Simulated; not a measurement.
Surface energy of the (110) face (lowest termination tried) of rock-salt NaBr at several levels of theory

No measured value is used here.

### Question
Put these levels in order of the surface energy of the (110) face (lowest termination tried) that they give for rock-salt NaBr, smallest first: PBE, PBEsol, r²SCAN.

### Answer
PBE (0.26 J/m²), PBEsol (0.29 J/m²), r²SCAN (0.32 J/m²)

Computed faces are unreconstructed. Each level is taken at its own relaxed cell. The program's density-functional and Hartree–Fock values are scalar-relativistic unless marked +SOC, with PAW data made under PBE.
